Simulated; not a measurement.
1T (CdI2-type) TiTe2

Calculation: BLYP (plane waves, PAW).

Numerical settings: plane-wave cutoff 520 eV, 18×18×10 k mesh (along the axes of the cell as run), Fermi–Dirac smearing 0.05 eV, no spin polarisation, scalar-relativistic PAW data made under PBE.

Cell: relaxed at this level.

```json
{
 "band_gap": "zero (no gap)",
 "equilibrium_lattice_constant_a": "3.905 Å"
}
```

Note: BLYP has no dispersion term and hardly binds the layers here. The energy is almost flat against their spacing, so c has no meaningful equilibrium value: the relaxation stopped at 11.470 Å, with the volume 89 % above that of the published cell. The zero gap is that of these widely separated layers, not of the bulk crystal at its real spacing.

Spin–orbit coupling is not included; it can open a gap where bands touch, and shift volumes and moduli.

The computed numbers hold no vibrational or temperature effects.

Computing time: very roughly 80 core-minutes.

The program is an electronic-structure code.
